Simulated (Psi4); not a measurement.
**UBLYP/cc-pVDZ run of Si2NH6 (SMILES [SiH2]N[SiH3])**

What is the vertical ionisation energy of Si2NH6 at UBLYP/cc-pVDZ? 

The results are computed with Psi4 1.11.

2 further runs of the same task are left out: 2 set aside as unsound or not needed. Runs told in other sessions of the task aren't counted.

## 1. The structure to begin with

Si2NH6 has 9 atoms, charge 0, and is taken as a doublet. SMILES: `[SiH2]N[SiH3]`. Geometry: relaxed at PBE0-D4/def2-TZVP. This is one conformer, not always the lowest.

Bond lengths: Si1–N2 1.730 Å, N2–Si3 1.731 Å, Si1–H4 1.491 Å, Si1–H5 1.494 Å, N2–H6 1.011 Å, Si3–H7 1.488 Å, Si3–H8 1.483 Å, Si3–H9 1.488 Å. Some angles: Si1–N2–Si3 128.1°, Si1–N2–H6 115.1°, Si3–N2–H6 116.2°, N2–Si1–H4 107.7°, N2–Si1–H5 108.7°, N2–Si3–H7 111.1°, N2–Si3–H8 107.0°, N2–Si3–H9 112.0°, H4–Si1–H5 110.7°, H7–Si3–H8 109.8°.

## 2. Energy and gradient at UBLYP/cc-pVDZ

Contents of run_ase.py:

```python
import numpy as np
from ase.calculators.psi4 import Psi4
from ase import Atoms

atoms = Atoms(['Si', 'N', 'Si', 'H', 'H', 'H', 'H', 'H', 'H'], positions=[
    [-1.200900, 0.925300, -0.948400],
    [0.196900, 0.625800, 0.025200],
    [0.611700, -0.820500, 0.880200],
    [-1.616500, -0.372000, -1.554500],
    [-0.842900, 1.913400, -2.010900],
    [0.764100, 1.439300, 0.222200],
    [1.982600, -1.276500, 0.525400],
    [-0.378200, -1.853400, 0.488500],
    [0.571600, -0.627700, 2.355400],
])
calc = Psi4(atoms=atoms, method='blyp', basis='cc-pVDZ', memory='2200MB', num_threads=1, charge=0, multiplicity=2, label='calc', reference='uks')
calc.psi4.set_options({'puream': True, 'e_convergence': 1e-09, 'd_convergence': 1e-08, 'scf_type': 'pk', 'dft_radial_points': 99, 'dft_spherical_points': 590, 'maxiter': 100})
atoms.calc = calc

forces = atoms.get_forces()
print(f'energy: {atoms.get_potential_energy():.6f} eV')
print('forces / eV A^-1')
print(np.round(forces, 5))
```

Command:

```
$ python run_ase.py
```

calc.dat:

```text
[...]
  Running in c1 symmetry.
[...]
  Nuclear repulsion =  147.533691464414403
[...]
  Multiplicity = 2
[...]
  Nalpha       = 21
  Nbeta        = 20
[...]
    Number of basis functions: 80
[...]
   @UKS iter   1:  -636.88144827662404   -2.89230e-02   1.12495e-02 ADIIS/DIIS
[...]
   @UKS iter  13:  -637.27013138082884   -2.95586e-12   5.90944e-09 DIIS
[...]
   @S^2 Observed:                7.513765747E-01
[...]
    Orbital Energies [Eh]
    ---------------------
    Alpha Occupied:
       1A    -65.510961     2A    -65.499233     3A    -14.014043
       4A     -5.077518     5A     -5.065697     6A     -3.497669
       7A     -3.496022     8A     -3.495642     9A     -3.486226
      10A     -3.485172    11A     -3.483584    12A     -0.774655
      13A     -0.496170    14A     -0.476607    15A     -0.393104
      16A     -0.339065    17A     -0.319416    18A     -0.304646
      19A     -0.293276    20A     -0.252262    21A     -0.146228
    Alpha Virtual:
      22A     -0.013222    23A      0.032920    24A      0.038943
      25A      0.051151    26A      0.055804    27A      0.069089
[...]
  @UKS Final Energy:  -637.27013138082884
   => Energetics <=
    Nuclear Repulsion Energy =            147.5336914644144031
    One-Electron Energy =               -1173.6161784875753256
    Two-Electron Energy =                 439.7649147603000301
    DFT Exchange-Correlation Energy =     -50.9525591179680646
    Empirical Dispersion Energy =           0.0000000000000000
    VV10 Nonlocal Energy =                  0.0000000000000000
    Total Energy =                       -637.2701313808288432
  UHF NO Occupations:
  HONO-2 :   19  A 1.9999384
  HONO-1 :   20  A 1.9994808
[...]
 Multipole Moments:
 ------------------------------------------------------------------------------------
     Multipole            Electronic (a.u.)      Nuclear  (a.u.)        Total (a.u.)
 ------------------------------------------------------------------------------------
 L = 1.  Multiply by 2.5417464519 to convert [e a0] to [Debye]
 Dipole X            :         -1.0580488            1.4243407            0.3662918
 Dipole Y            :          1.7331442           -1.5412695            0.1918747
 Dipole Z            :          0.0585500            0.1368717            0.1954218
 Magnitude           :                                                    0.4573568
[...]
  -Total Gradient:
     Atom            X                  Y                   Z
    ------   -----------------  -----------------  -----------------
       1        0.022490563250    -0.008113888549     0.005585615189
       2       -0.005776697882    -0.002741627422     0.001954326014
       3       -0.005056122790     0.014299013575    -0.009599344397
       4        0.001339119191     0.006284245913     0.003318823878
       5       -0.002494033240    -0.004588079677     0.005662700350
       6       -0.007993798493    -0.011420234817    -0.002980938632
       7       -0.006531664880     0.002376147436     0.001615523271
       8        0.003872324285     0.004466006780     0.001442175080
       9        0.000150536867    -0.000560318118    -0.007003882800
[...]
```

Standard output:

```text
energy: -17341.003547 eV
forces / eV A^-1
[[-1.15651  0.41723 -0.28722]
 [ 0.29705  0.14098 -0.1005 ]
 [ 0.26    -0.73528  0.49362]
 [-0.06886 -0.32315 -0.17066]
 [ 0.12825  0.23593 -0.29119]
 [ 0.41106  0.58725  0.15329]
 [ 0.33587 -0.12219 -0.08307]
 [-0.19912 -0.22965 -0.07416]
 [-0.00774  0.02881  0.36015]]
```

It took 34 s on 1 thread of Intel Xeon 6975P-C (Granite Rapids), shared host; peak memory 1.5 GiB.

## 3. The singlet cation, same level

Contents of job.py:

```python
import psi4

psi4.set_memory(2200000000)
psi4.set_num_threads(1)
psi4.set_output_file('run.log', False)

molecule = psi4.geometry("""
1 1
Si    -1.200900     0.925300    -0.948400
N      0.196900     0.625800     0.025200
Si     0.611700    -0.820500     0.880200
H     -1.616500    -0.372000    -1.554500
H     -0.842900     1.913400    -2.010900
H      0.764100     1.439300     0.222200
H      1.982600    -1.276500     0.525400
H     -0.378200    -1.853400     0.488500
H      0.571600    -0.627700     2.355400
units angstrom
symmetry c1
""")

options = {'basis': 'cc-pVDZ', 'puream': True, 'e_convergence': 1e-09, 'd_convergence': 1e-08, 'scf_type': 'pk', 'dft_radial_points': 99, 'dft_spherical_points': 590}
psi4.set_options(options)

result = psi4.gradient('blyp')
print('gradient / Eh bohr^-1')
print(result.np.round(6))
```

Command:

```
$ python job.py
```

run.log, shortened:

```text
[...]
  Running in c1 symmetry.
[...]
  Nuclear repulsion =  147.533691464414403
[...]
  Multiplicity = 1
[...]
  Nalpha       = 20
  Nbeta        = 20
[...]
    Number of basis functions: 80
[...]
   @RKS iter   1:  -636.63541243984582    2.17113e-01   1.07465e-02 ADIIS/DIIS
[...]
   @RKS iter  12:  -637.00795748998803   -1.83036e-11   9.49298e-09 DIIS
[...]
  @RKS Final Energy:  -637.00795748998803
   => Energetics <=
    Nuclear Repulsion Energy =            147.5336914644144031
    One-Electron Energy =               -1164.4707234497409445
    Two-Electron Energy =                 430.5763034428919127
    DFT Exchange-Correlation Energy =     -50.6472289475534510
    Empirical Dispersion Energy =           0.0000000000000000
    VV10 Nonlocal Energy =                  0.0000000000000000
    Total Energy =                       -637.0079574899880299
[...]
 Multipole Moments:
 ------------------------------------------------------------------------------------
     Multipole            Electronic (a.u.)      Nuclear  (a.u.)        Total (a.u.)
 ------------------------------------------------------------------------------------
 L = 1.  Multiply by 2.5417464519 to convert [e a0] to [Debye]
 Dipole X            :         -2.1181792            1.4243407           -0.6938386
 Dipole Y            :          2.5590692           -1.5412695            1.0177997
 Dipole Z            :         -0.7268174            0.1368717           -0.5899457
 Magnitude           :                                                    1.3657833
[...]
  -Total Gradient:
     Atom            X                  Y                   Z
    ------   -----------------  -----------------  -----------------
       1       -0.035877778823     0.015556658041     0.021928199680
       2        0.035093065824    -0.028387204676     0.024950269246
       3       -0.011238284006     0.051566874624    -0.033672005972
       4        0.013973536897     0.002465638008    -0.009226042874
       5        0.009090984418    -0.014168915267    -0.007260619892
       6       -0.011856049685    -0.017334927248    -0.003509542453
       7       -0.004975362232    -0.004270018666     0.005846367459
       8        0.004674712638     0.000328458510     0.003984759323
       9        0.001115851936    -0.005755666290    -0.003046043844
[...]
```

The script printed:

```text
gradient / Eh bohr^-1
[[-0.035878  0.015557  0.021928]
 [ 0.035093 -0.028387  0.02495 ]
 [-0.011238  0.051567 -0.033672]
 [ 0.013974  0.002466 -0.009226]
 [ 0.009091 -0.014169 -0.007261]
 [-0.011856 -0.017335 -0.00351 ]
 [-0.004975 -0.00427   0.005846]
 [ 0.004675  0.000328  0.003985]
 [ 0.001116 -0.005756 -0.003046]]
```

Run time: 25 s. Hardware: 1 thread of Intel Xeon 6975P-C (Granite Rapids), shared host; peak memory 1.4 GiB.

## 4. Outcome

Level: UBLYP/cc-pVDZ.

```
                                          quantity          value
                      doublet Si2NH6: total energy  -637.27013 Eh
                     doublet Si2NH6: dipole moment         1.16 D
doublet Si2NH6: HOMO energy (highest over α and β)       -3.98 eV
 doublet Si2NH6: LUMO energy (lowest over α and β)       -2.69 eV
                              doublet Si2NH6: ⟨S²⟩          0.751
          doublet Si2NH6: largest force on an atom     1.263 eV/Å
                      singlet cation: total energy  -637.00796 Eh
                       singlet cation: HOMO energy      -12.36 eV
                       singlet cation: LUMO energy      -10.16 eV
                     singlet cation: HOMO–LUMO gap        2.20 eV
          singlet cation: largest force on an atom     3.219 eV/Å
vertical ionisation energy (to the singlet cation)       7.134 eV
```

Removing an electron at fixed nuclei costs 7.13 eV (165 kcal/mol). The largest force (doublet Si2NH6) is 1.26 eV/Å: the shape isn't a stationary point for this species at this level. Only the singlet of the ionised species was computed; a triplet could lie lower.
